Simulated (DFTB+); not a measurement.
# C3H6S2 (SMILES CSC1CS1): DFTB2, part 2 of 2

DFTB+ 25.1. Earlier steps stand in the parts before.

## (3) The distorted shape at the same level

dftb_in.hsd

```
# DFTB2 energy and gradient
Geometry = GenFormat {
  11 C
  C S H
     1  1     -1.872693      1.376304      0.867744
     2  2     -0.697770     -0.668560      0.856070
     3  1      0.712810     -0.139050     -0.108120
     4  1      1.478280     -1.147690     -0.869920
     5  2      0.553820     -0.005490     -1.909430
     6  3     -1.293353      2.127254      1.397944
     7  3     -2.053673      1.679824     -0.160066
     8  3     -2.811803      1.195984      1.379574
     9  3      1.239690      0.692500      0.344770
    10  3      2.555940     -1.060250     -0.918570
    11  3      1.104160     -2.163200     -0.869230
}

Hamiltonian = DFTB {
  SCC = Yes
  SlaterKosterFiles = Type2FileNames {
    Prefix = "slakos/"
    Separator = ""
    Suffix = ".spl"
    LowerCaseTypeName = Yes
  }
  MaxAngularMomentum {
    C = "p"
    S = "d"
    H = "s"
  }
  Charge = 0
  SCCTolerance = 1e-08
  MaxSCCIterations = 300
  Filling = Fermi {
    Temperature [K] = 300
  }
  SpinPolarisation = Colinear {
    UnpairedElectrons = 0
  }
  SpinConstants {
    ShellResolvedSpin = No
    C = -0.023
    S = -0.016
    H = -0.072
  }
}

Analysis {
  PrintForces = Yes
}

Options {
  WriteResultsTag = Yes
}

InputVersion = 25.1
```

The run is started by

```bash
$ dftb+ > output.log
```

Output:

```text
|  DFTB+ development version (commit: a23bfb2)

Reading input file 'dftb_in.hsd'
Parser version: 14

--------------------------------------------------------------------------------
Reading SK-files:
./slakos/cc.spl
./slakos/cs.spl
./slakos/ch.spl
./slakos/ss.spl
./slakos/sh.spl
./slakos/hh.spl
Done.

Processed input in HSD format written to 'dftb_pin.hsd'

Starting initialization...
--------------------------------------------------------------------------------
OpenMP threads:              1
Chosen random seed:          1651011350
Current stacksize:           unlimited
Mode:                        Static calculation
Self consistent charges:     Yes
SCC-tolerance:                 0.100000E-07
Max. scc iterations:                    300
Shell resolved Hubbard:      No
Spin polarisation:           Yes
Nr. of up electrons:            15.000000
Nr. of down electrons:          15.000000
Periodic boundaries:         No
Electronic solver:           Relatively robust
Mixer:                       Broyden mixer
Mixing parameter:                  0.200000
Nr. of chrg. vec. in memory:            300
Max. SCC-cycles:                        300
Electronic temperature:              0.950045E-03 H      0.258520E-01 eV
Initial charges:             Set automatically (system chrg:   0.000E+00)
Included shells:             C:  s, p
                             S:  s, p, d
                             H:  s
Spin coupling constants:     C   1(s)-1(s):  -0.230000E-01
                             C   1(s)-2(p):  -0.230000E-01
                             C   2(p)-1(s):  -0.230000E-01
                             C   2(p)-2(p):  -0.230000E-01
                             S   1(s)-1(s):  -0.160000E-01
                             S   1(s)-2(p):  -0.160000E-01
                             S   1(s)-3(d):  -0.160000E-01
                             S   2(p)-1(s):  -0.160000E-01
                             S   2(p)-2(p):  -0.160000E-01
                             S   2(p)-3(d):  -0.160000E-01
                             S   3(d)-1(s):  -0.160000E-01
                             S   3(d)-2(p):  -0.160000E-01
                             S   3(d)-3(d):  -0.160000E-01
                             H   1(s)-1(s):  -0.720000E-01
Extra options:
                             Mulliken analysis
                             Force calculation
Force type                   original

--------------------------------------------------------------------------------

***  Geometry step: 0

 iSCC Total electronic   Diff electronic      SCC error
    1   -0.12312117E+02    0.00000000E+00    0.39253273E+00
    2   -0.12294478E+02   -0.12312117E+02    0.25313530E+00
    3   -0.12320165E+02    0.17638723E-01    0.10940488E+00
    4   -0.12327234E+02   -0.25687195E-01    0.22990449E-01
    5   -0.12327460E+02   -0.70683460E-02    0.47638971E-02
    6   -0.12327471E+02   -0.22598543E-03    0.34673566E-02
    7   -0.12327476E+02   -0.11040349E-04    0.46148803E-03
    8   -0.12327476E+02   -0.54451145E-05    0.11141178E-03
    9   -0.12327476E+02   -0.17784670E-06    0.73040948E-04
   10   -0.12327476E+02    0.50644999E-09    0.20394686E-04
   11   -0.12327476E+02   -0.23604603E-08    0.20265900E-05
   12   -0.12327476E+02   -0.13943158E-09    0.10038548E-05
   13   -0.12327476E+02   -0.20516921E-11    0.17173499E-06
   14   -0.12327476E+02   -0.43343107E-12    0.18637161E-08

Total Energy:                      -12.1957709633 H         -331.8638 eV
Extrapolated to 0K:                -12.1957709633 H         -331.8638 eV
Total Mermin free energy:          -12.1957709633 H         -331.8638 eV
Force related energy:              -12.1957709633 H         -331.8638 eV

--------------------------------------------------------------------------------
--------------------------------------------------------------------------------
SCC                                    +       0.01 ( 86.4%)       0.03 ( 92.6%)
--------------------------------------------------------------------------------
Missing                                +       0.00 ( 13.6%)       0.00 (  7.4%)
Total                                  =       0.02 (100.0%)       0.03 (100.0%)
--------------------------------------------------------------------------------
```

detailed.out:

```text
Fermi distribution function

Calculation with static geometry

********************************************************************************
 iSCC Total electronic   Diff electronic      SCC error
   14   -0.12327476E+02   -0.43343107E-12    0.18637161E-08
********************************************************************************

 Total charge:     0.00000000

 Atomic gross charges (e)
 Atom           Charge
    1      -0.18577996
    2      -0.14102632
    3       0.07154547
    4      -0.06678358
    5      -0.16736488
    6       0.08266857
    7       0.08991060
    8       0.08556440
    9       0.06807158
   10       0.07773794
   11       0.08545620

Nr. of electrons (up):     15.00000000
Atom populations (up)
 Atom       Population
    1       2.09288998
    2       3.07051316
    3       1.96422727
    4       2.03339179
    5       3.08368244
    6       0.45866572
    7       0.45504470
    8       0.45721780
    9       0.46596421
   10       0.46113103
   11       0.45727190

l-shell populations (up)
 Atom Sh.   l       Population
    1   1   0       0.67259806
    1   2   1       1.42029192
    2   1   0       0.94008611
    2   2   1       2.08151950
    2   3   2       0.04890756
    3   1   0       0.62181218
    3   2   1       1.34241509
    4   1   0       0.62712450
    4   2   1       1.40626729
    5   1   0       0.92043871
    5   2   1       2.13974256
    5   3   2       0.02350117
    6   1   0       0.45866572
    7   1   0       0.45504470
    8   1   0       0.45721780
    9   1   0       0.46596421
   10   1   0       0.46113103
   11   1   0       0.45727190

Orbital populations (up)
 Atom Sh.   l   m       Population  Label
    1   1   0   0       0.67259806  s
    1   2   1  -1       0.44667474  p_y
    1   2   1   0       0.49412168  p_z
    1   2   1   1       0.47949550  p_x
    2   1   0   0       0.94008611  s
    2   2   1  -1       0.60439035  p_y
    2   2   1   0       0.84782795  p_z
    2   2   1   1       0.62930120  p_x
    2   3   2  -2       0.01482100  d_xy
    2   3   2  -1       0.00790083  d_yz
    2   3   2   0       0.01661209  d_z2
    2   3   2   1       0.00115142  d_xz
    2   3   2   2       0.00842221  d_x2-y2
    3   1   0   0       0.62181218  s
    3   2   1  -1       0.47921056  p_y
    3   2   1   0       0.40045873  p_z
    3   2   1   1       0.46274580  p_x
    4   1   0   0       0.62712450  s
    4   2   1  -1       0.44899674  p_y
    4   2   1   0       0.50113280  p_z
    4   2   1   1       0.45613776  p_x
    5   1   0   0       0.92043871  s
    5   2   1  -1       0.75812386  p_y
    5   2   1   0       0.54755611  p_z
    5   2   1   1       0.83406260  p_x
    5   3   2  -2       0.00290262  d_xy
    5   3   2  -1       0.00478191  d_yz
    5   3   2   0      -0.00023395  d_z2
    5   3   2   1       0.00885641  d_xz
    5   3   2   2       0.00719419  d_x2-y2
    6   1   0   0       0.45866572  s
    7   1   0   0       0.45504470  s
    8   1   0   0       0.45721780  s
    9   1   0   0       0.46596421  s
   10   1   0   0       0.46113103  s
   11   1   0   0       0.45727190  s

Nr. of electrons (down):     15.00000000
Atom populations (down)
 Atom       Population
    1       2.09288998
    2       3.07051316
    3       1.96422727
    4       2.03339179
    5       3.08368244
    6       0.45866572
    7       0.45504470
    8       0.45721780
    9       0.46596421
   10       0.46113103
   11       0.45727190

l-shell populations (down)
 Atom Sh.   l       Population
    1   1   0       0.67259806
    1   2   1       1.42029192
    2   1   0       0.94008611
    2   2   1       2.08151950
    2   3   2       0.04890756
    3   1   0       0.62181218
    3   2   1       1.34241509
    4   1   0       0.62712450
    4   2   1       1.40626729
    5   1   0       0.92043871
    5   2   1       2.13974256
    5   3   2       0.02350117
    6   1   0       0.45866572
    7   1   0       0.45504470
    8   1   0       0.45721780
    9   1   0       0.46596421
   10   1   0       0.46113103
   11   1   0       0.45727190

Orbital populations (down)
 Atom Sh.   l   m       Population  Label
    1   1   0   0       0.67259806  s
    1   2   1  -1       0.44667474  p_y
    1   2   1   0       0.49412168  p_z
    1   2   1   1       0.47949550  p_x
    2   1   0   0       0.94008611  s
    2   2   1  -1       0.60439035  p_y
    2   2   1   0       0.84782795  p_z
    2   2   1   1       0.62930120  p_x
    2   3   2  -2       0.01482100  d_xy
    2   3   2  -1       0.00790083  d_yz
    2   3   2   0       0.01661209  d_z2
    2   3   2   1       0.00115142  d_xz
    2   3   2   2       0.00842221  d_x2-y2
    3   1   0   0       0.62181218  s
    3   2   1  -1       0.47921056  p_y
    3   2   1   0       0.40045873  p_z
    3   2   1   1       0.46274580  p_x
    4   1   0   0       0.62712450  s
    4   2   1  -1       0.44899674  p_y
    4   2   1   0       0.50113280  p_z
    4   2   1   1       0.45613776  p_x
    5   1   0   0       0.92043871  s
    5   2   1  -1       0.75812386  p_y
    5   2   1   0       0.54755611  p_z
    5   2   1   1       0.83406260  p_x
    5   3   2  -2       0.00290262  d_xy
    5   3   2  -1       0.00478191  d_yz
    5   3   2   0      -0.00023395  d_z2
    5   3   2   1       0.00885641  d_xz
    5   3   2   2       0.00719419  d_x2-y2
    6   1   0   0       0.45866572  s
    7   1   0   0       0.45504470  s
    8   1   0   0       0.45721780  s
    9   1   0   0       0.46596421  s
   10   1   0   0       0.46113103  s
   11   1   0   0       0.45727190  s

Spin  up
Fermi level:                        -0.1712552872 H           -4.6601 eV
Band energy:                        -6.0019412372 H         -163.3211 eV
TS:                                  0.0000000000 H            0.0000 eV
Band free energy (E-TS):            -6.0019412372 H         -163.3211 eV
Extrapolated E(0K):                 -6.0019412372 H         -163.3211 eV
Input / Output electrons (up):     15.0000000000     15.0000000000

Spin  down
Fermi level:                        -0.1712552872 H           -4.6601 eV
Band energy:                        -6.0019412372 H         -163.3211 eV
TS:                                  0.0000000000 H            0.0000 eV
Band free energy (E-TS):            -6.0019412372 H         -163.3211 eV
Extrapolated E(0K):                 -6.0019412372 H         -163.3211 eV
Input / Output electrons (down):     15.0000000000     15.0000000000

Energy H0:                         -12.3349795935 H         -335.6519 eV
Energy SCC:                          0.0075031203 H            0.2042 eV
Energy SPIN:                         0.0000000000 H            0.0000 eV
Total Electronic energy:           -12.3274764732 H         -335.4477 eV
Repulsive energy:                    0.1317055099 H            3.5839 eV
Total energy:                      -12.1957709633 H         -331.8638 eV
Extrapolated to 0:                 -12.1957709633 H         -331.8638 eV
Total Mermin free energy:          -12.1957709633 H         -331.8638 eV
Force related energy:              -12.1957709633 H         -331.8638 eV

Non-constrained calculation

SCC converged

Total Forces
    1      0.026271418933     -0.048689681688     -0.000251629486
    2     -0.032320039426      0.056462250981     -0.001686906794
    3     -0.009431877253     -0.003237497125      0.014893861483
    4     -0.004765004442      0.002392516645      0.000350347372
    5     -0.007076433409      0.006119523633     -0.022263014334
    6      0.007359838991     -0.001243157562      0.002701297190
    7      0.002923207045     -0.003710207143     -0.005962171285
    8     -0.003439708967     -0.005670922426      0.003295224053
    9      0.011205384967      0.007901274293      0.004818483742
   10      0.010228237548      0.000033426438      0.002573020667
   11     -0.000955023986     -0.010357526046      0.001531487394

Maximal derivative component:        0.564623E-01 au

Dipole moment:    0.28568474    0.21787762    0.34958340 au
Dipole moment:    0.72613823    0.55378971    0.88855245 Debye
```

Run time: 0.08 s. Hardware: 1 thread of Intel Xeon Platinum 8488C (Sapphire Rapids), shared host.

## (4) What came out

This closing draws on all 2 parts.

At DFTB2:

| quantity | value |
| --- | --- |
| first shape: total energy | -12.24222 Eh |
| first shape: dipole moment | 1.28 D |
| first shape: HOMO energy | -5.70 eV |
| first shape: LUMO energy | -2.08 eV |
| first shape: HOMO–LUMO gap | 3.62 eV |
| first shape: largest force on an atom | 1.246 eV/Å |
| distorted shape: total energy | -12.19577 Eh |
| distorted shape: dipole moment | 1.27 D |
| distorted shape: HOMO energy | -5.75 eV |
| distorted shape: LUMO energy | -3.57 eV |
| distorted shape: HOMO–LUMO gap | 2.18 eV |
| distorted shape: largest force on an atom | 3.347 eV/Å |
| energy change with the C1–S2 bond stretched from 1.814 to 2.358 Å | 1.264 eV |

In words: With the C1–S2 bond stretched from 1.814 to 2.358 Å the energy rises by 1.26 eV (122 kJ/mol). The first shape isn't relaxed at this level, so the change isn't measured from a minimum. The largest force (first shape) is 1.25 eV/Å: the shape isn't a stationary point for this species at this level. The dipole (first shape) comes from point charges on the atoms alone, without atomic dipoles, so it is partial. The dipole (distorted shape) comes from point charges on the atoms alone, without atomic dipoles, so it is partial.
